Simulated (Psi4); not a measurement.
# doublet NO2F+: levels of theory compared

Aim: a comparison of 3 runs (UHF/STO-3G, UHF/3-21G, UB3LYP/6-31G*) of doublet NO2F+. 

The calculation is run with Psi4 1.11.

2 further runs of the same task are left out: 2 set aside as unsound or not needed.

## 1. The system as given

NO2F+ has 4 atoms, charge +1, and is taken as a doublet. As SMILES of the parent species, `O=[N+]([O-])F`. The shape is that of a PBE0-D4/def2-TZVP optimisation. That shape belongs to the parent species and isn't relaxed for this state.

Bond lengths: O1–N2 1.170 Å, N2–O3 1.170 Å, N2–F4 1.442 Å. Angles: O1–N2–O3 135.6°, O1–N2–F4 112.2°, O3–N2–F4 112.2°.

## 2. Energy and gradient at UHF/STO-3G (run 1)

fno2.xyz

```xyz
4
FNO2
O      0.188290     0.469930     1.120250
N      0.079720    -0.071800     0.089140
O      0.476580    -1.068680    -0.376880
F     -0.744590     0.670550    -0.832510
```

job.py

```python
import psi4

psi4.set_memory('2200 MB')
psi4.set_num_threads(1)
psi4.core.set_output_file('fno2.out', False)

with open('fno2.xyz') as f:
    atoms = ''.join(f.readlines()[2:])
mol = psi4.geometry('1 2\n' + atoms + 'symmetry c1\nno_reorient\nno_com')

options = {'basis': 'STO-3G', 'reference': 'uhf', 'puream': True, 'e_convergence': 1e-09, 'd_convergence': 1e-08, 'scf_type': 'pk', 'maxiter': 100}
psi4.set_options(options)

e_tot, wfn = psi4.gradient("scf", molecule=mol, return_wfn=True)
psi4.oeprop(wfn, "QUADRUPOLE", "LOWDIN_CHARGES", "WIBERG_LOWDIN_INDICES", title="SCF")
print('gradient / Eh bohr^-1')
print(e_tot.np.round(6))
print(f'energy = {wfn.energy():.10f} Eh')
```

Run with:

```
python job.py
```

fno2.out:

```text
[...]
  Running in c1 symmetry.
[...]
  Nuclear repulsion =  124.476506262533732
[...]
  Multiplicity = 2
[...]
  Nalpha       = 16
  Nbeta        = 15
[...]
    Number of basis functions: 20
[...]
   @UHF iter   1:  -298.49699180831374   -5.56975e-01   3.58167e-02 DIIS/ADIIS
[...]
   @UHF iter  25:  -298.85748286932113   -2.84217e-13   8.26707e-09 DIIS
[...]
   @S^2 Observed:                9.647191754E-01
[...]
  @UHF Final Energy:  -298.85748286932113
   => Energetics <=
    Nuclear Repulsion Energy =            124.4765062625337322
    One-Electron Energy =                -648.8939483212784580
    Two-Electron Energy =                 225.5599591894236369
    Total Energy =                       -298.8574828693211316
  UHF NO Occupations:
  HONO-2 :   14  A 1.9943865
  HONO-1 :   15  A 1.8955900
[...]
  -Total Gradient:
     Atom            X                  Y                   Z
    ------   -----------------  -----------------  -----------------
       1       -0.043377993357    -0.088925916955    -0.230573999456
       2        0.125281673799    -0.112826327995     0.140068335689
       3       -0.101079321688     0.219020214583     0.069066892325
       4        0.019175641246    -0.017267969634     0.021438771443
[...]
 Multipole Moments:
 ------------------------------------------------------------------------------------
     Multipole            Electronic (a.u.)      Nuclear  (a.u.)        Total (a.u.)
 ------------------------------------------------------------------------------------
 L = 1.  Multiply by 2.5417464519 to convert [e a0] to [Debye]
 Dipole X            :          1.7008295           -1.5577201            0.1431094
 Dipole Y            :         -1.5317240            1.4028382           -0.1288858
 Dipole Z            :          1.9016757           -1.7416661            0.1600097
 Magnitude           :                                                    0.2503896
 L = 2.  Multiply by 1.3450342976 to convert [e a0^2] to [Debye ang]
 Quadrupole XX       :        -37.4265906           25.4790773          -11.9475133
 Quadrupole XY       :         27.9518063          -28.2123330           -0.2605267
[...]
```

The script printed:

```text
gradient / Eh bohr^-1
[[-0.043378 -0.088926 -0.230574]
 [ 0.125282 -0.112826  0.140068]
 [-0.101079  0.21902   0.069067]
 [ 0.019176 -0.017268  0.021439]]
energy = -298.8574828693 Eh
```

Wall time 3.3 s (1 thread of AMD EPYC 7R43 (Zen 3), shared host); peak memory 0.18 GiB.

## 3. Energy and forces at UHF/3-21G (run 2)

fno2.py

```python
import psi4

psi4.set_memory('2200 MB')
psi4.set_num_threads(1)
psi4.set_output_file('run.log', False)

mol = psi4.geometry("""
1 2
O      0.35581653     0.88803900     2.11696569
N      0.15064897    -0.13568234     0.16845019
O      0.90060568    -2.01951251    -0.71219998
F     -1.40707118     1.26715585    -1.57321590
units bohr
symmetry c1
no_reorient
no_com
""")

psi4.set_options({
    'basis': '3-21G',
    'reference': 'uhf',
    'puream': True,
    'e_convergence': 1e-09,
    'd_convergence': 1e-08,
    'scf_type': 'pk',
    'maxiter': 100,
})

e_tot, wfn = psi4.gradient('scf', molecule=mol, return_wfn=True)
psi4.oeprop(wfn, 'LOWDIN_CHARGES', 'WIBERG_LOWDIN_INDICES', 'MAYER_INDICES', title='SCF')
print('gradient / Eh bohr^-1')
print(e_tot.np.round(6))
print(f'energy = {wfn.energy():.10f} Eh')
```

Run with:

```
python fno2.py
```

run.log:

```text
[...]
  Running in c1 symmetry.
[...]
  Nuclear repulsion =  124.476506328331524
[...]
  Multiplicity = 2
[...]
  Nalpha       = 16
  Nbeta        = 15
[...]
    Number of basis functions: 36
[...]
   @UHF iter   1:  -300.87572145094373    4.47715e-01   2.16684e-02 DIIS/ADIIS
[...]
   @UHF iter  28:  -301.19020088171135   -3.97904e-13   5.66775e-09 DIIS
[...]
   @S^2 Observed:                1.028194418E+00
[...]
    Orbital Energies [Eh]
    ---------------------
    Alpha Occupied:
       1A    -26.550191     2A    -21.065529     3A    -21.065024
       4A    -16.262388     5A     -2.170145     6A     -1.993502
       7A     -1.899540     8A     -1.333697     9A     -1.266159
      10A     -1.214794    11A     -1.213751    12A     -1.071828
      13A     -0.974468    14A     -0.963454    15A     -0.960954
      16A     -0.941131
    Alpha Virtual:
      17A     -0.308960    18A     -0.099382    19A      0.068901
      20A      0.317506    21A      0.884015    22A      0.885827
      23A      0.939436    24A      1.331401    25A      1.356678
[...]
  @UHF Final Energy:  -301.19020088171135
   => Energetics <=
    Nuclear Repulsion Energy =            124.4765063283315243
    One-Electron Energy =                -650.9981813856932149
    Two-Electron Energy =                 225.3314741756503281
    Total Energy =                       -301.1902008817113483
  UHF NO Occupations:
  HONO-2 :   14  A 1.9937472
  HONO-1 :   15  A 1.8628219
[...]
 Multipole Moments:
 ------------------------------------------------------------------------------------
     Multipole            Electronic (a.u.)      Nuclear  (a.u.)        Total (a.u.)
 ------------------------------------------------------------------------------------
 L = 1.  Multiply by 2.5417464519 to convert [e a0] to [Debye]
 Dipole X            :          1.8596428           -1.5577201            0.3019226
 Dipole Y            :         -1.6747490            1.4028382           -0.2719108
 Dipole Z            :          2.0792403           -1.7416661            0.3375742
 Magnitude           :                                                    0.5282510
[...]
  -Total Gradient:
     Atom            X                  Y                   Z
    ------   -----------------  -----------------  -----------------
       1       -0.022059650901    -0.003181695876    -0.057453601726
       2        0.026146144761    -0.023551404767     0.029231963970
       3       -0.032451852539     0.052276980062    -0.003492184263
       4        0.028365358679    -0.025543879420     0.031713822021
[...]
```

The script printed:

```text
gradient / Eh bohr^-1
[[-0.02206  -0.003182 -0.057454]
 [ 0.026146 -0.023551  0.029232]
 [-0.032452  0.052277 -0.003492]
 [ 0.028365 -0.025544  0.031714]]
energy = -301.1902008817 Eh
```

Run time: 3.9 s. Hardware: 1 thread of AMD EPYC 7R43 (Zen 3), shared host; peak memory 0.18 GiB.

## 4. Energy and forces at UB3LYP/6-31G(d) (Cartesian functions) (run 3)

input.json

```json
{
 "schema_name": "qcschema_input",
 "schema_version": 1,
 "molecule": {
  "schema_name": "qcschema_molecule",
  "schema_version": 2,
  "symbols": ["O", "N", "O", "F"],
  "geometry": [0.35581653, 0.888039, 2.11696569, 0.15064897, -0.13568234, 0.16845019, 0.90060568, -2.01951251, -0.71219998, -1.40707118, 1.26715585, -1.5732159],
  "molecular_charge": 1,
  "molecular_multiplicity": 2,
  "fix_symmetry": "c1",
  "fix_com": true,
  "fix_orientation": true
 },
 "driver": "gradient",
 "model": {
  "method": "b3lyp",
  "basis": "6-31G*"
 },
 "keywords": {
  "reference": "uks",
  "puream": false,
  "e_convergence": 1e-09,
  "d_convergence": 1e-08,
  "scf_type": "pk",
  "dft_radial_points": 99,
  "dft_spherical_points": 590,
  "maxiter": 100,
  "scf_properties": ["QUADRUPOLE", "WIBERG_LOWDIN_INDICES", "DIPOLE"]
 }
}
```

Run with:

```
psi4 --qcschema input.json -n 1 --memory 2200MB
```

stdout:

```text
[...]
  Running in c1 symmetry.
[...]
  Nuclear repulsion =  124.476506328331524
[...]
  Multiplicity = 2
[...]
  Nalpha       = 16
  Nbeta        = 15
[...]
    Number of basis functions: 60
[...]
   @UKS iter   1:  -304.26311302227538    4.95883e-01   9.77061e-03 DIIS/ADIIS
[...]
   @UKS iter  16:  -304.39309231771671   -4.54747e-13   5.83151e-09 DIIS
[...]
   @S^2 Observed:                7.642992214E-01
[...]
  @UKS Final Energy:  -304.39309231771671
   => Energetics <=
    Nuclear Repulsion Energy =            124.4765063283315243
    One-Electron Energy =                -654.7121721145160791
    Two-Electron Energy =                 253.2777590004630781
    DFT Exchange-Correlation Energy =     -27.4351855319952307
    Empirical Dispersion Energy =           0.0000000000000000
    VV10 Nonlocal Energy =                  0.0000000000000000
    Total Energy =                       -304.3930923177166505
[...]
 Multipole Moments:
 ------------------------------------------------------------------------------------
     Multipole            Electronic (a.u.)      Nuclear  (a.u.)        Total (a.u.)
 ------------------------------------------------------------------------------------
 L = 1.  Multiply by 2.5417464519 to convert [e a0] to [Debye]
 Dipole X            :          1.7326577           -1.5577201            0.1749376
 Dipole Y            :         -1.5603835            1.4028382           -0.1575453
 Dipole Z            :          1.9372689           -1.7416661            0.1956028
 Magnitude           :                                                    0.3060787
 L = 2.  Multiply by 1.3450342976 to convert [e a0^2] to [Debye ang]
 Quadrupole XX       :        -38.0793446           25.4790775          -12.6002671
 Quadrupole XY       :         27.7503917          -28.2123330           -0.4619413
[...]
  -Total Gradient:
     Atom            X                  Y                   Z
    ------   -----------------  -----------------  -----------------
       1       -0.012122628941    -0.007786110596    -0.040163348867
       2        0.047037071495    -0.042362899428     0.052594237213
       3       -0.020555367071     0.037216977931     0.003625306668
       4       -0.014358520027     0.012931532652    -0.016055574658
[...]
```

The result, in JSON:

```text
{
 "driver": "gradient",
 "model": {
  "method": "b3lyp",
  "basis": "6-31G*"
 },
 "success": true,
 "return_result": [-0.012122628940624582, -0.0077861105964614485, -0.040163348866870674, 0.04703707149485639, -0.0423628994284338, 0.052594237213244716, -0.02055536707117339, 0.03721697793114276, 0.0036253066676128487, -0.01435852002699857, 0.012931532652286817, -0.0160555746583136],
 "properties": {
  "calcinfo_nbasis": 60,
  "calcinfo_nmo": 60,
  "calcinfo_nalpha": 16,
  "calcinfo_nbeta": 15,
  "calcinfo_natom": 4,
  "nuclear_repulsion_energy": 124.47650632833152,
  "return_energy": -304.3930923177167,
  "return_gradient": [-0.012122628940624582, -0.0077861105964614485, -0.040163348866870674, 0.04703707149485639, -0.0423628994284338, 0.052594237213244716, -0.02055536707117339, 0.03721697793114276, 0.0036253066676128487, -0.01435852002699857, 0.012931532652286817, -0.0160555746583136],
  "scf_one_electron_energy": -654.7121721145161,
  "scf_two_electron_energy": 253.27775900046308,
  "scf_xc_energy": -27.43518553199523,
  "scf_dipole_moment": [0.17493756239470803, -0.1575452975984668, 0.19560283594864947],
  "scf_total_energy": -304.3930923177167,
  "scf_total_gradient": [-0.012122628940624582, -0.0077861105964614485, -0.040163348866870674, 0.04703707149485639, -0.0423628994284338, 0.052594237213244716, -0.02055536707117339, 0.03721697793114276, 0.0036253066676128487, -0.01435852002699857, 0.012931532652286817, -0.0160555746583136],
  "scf_iterations": 16
 }
}
```

Wall time 29 s (1 thread of AMD EPYC 7R43 (Zen 3), shared host); peak memory 0.57 GiB.

## 5. The series

| run | level | Cartesian functions | integration grid | energy (Eh) | HOMO energy (eV) | LUMO energy (eV) | ⟨S²⟩ | wall time |
| --- | --- | --- | --- | --- | --- | --- | --- | --- |
| 1 | UHF/STO-3G | no | – | -298.857483 | -19.04 | -8.93 | 0.965 | 3.3 s |
| 2 | UHF/3-21G | no | – | -301.190201 | -22.16 | -11.36 | 1.028 | 3.9 s |
| 3 | UB3LYP/6-31G* (Cartesian functions) | yes | 99 radial × 590 angular | -304.393092 | -19.58 | -16.68 | 0.764 | 29 s |

## 6. Results

```
                                 quantity          value
                      run 3: total energy  -304.39309 Eh
run 3: HOMO energy (highest over α and β)      -19.58 eV
 run 3: LUMO energy (lowest over α and β)      -16.68 eV
                              run 3: ⟨S²⟩          0.764
          run 3: largest force on an atom     4.232 eV/Å
```

In run 1 the basis is minimal, so the values are rough. Spin contamination of the reference: run 2 ⟨S²⟩ = 1.03, run 1 ⟨S²⟩ = 0.96. All runs together took 36 s, the longest 29 s.
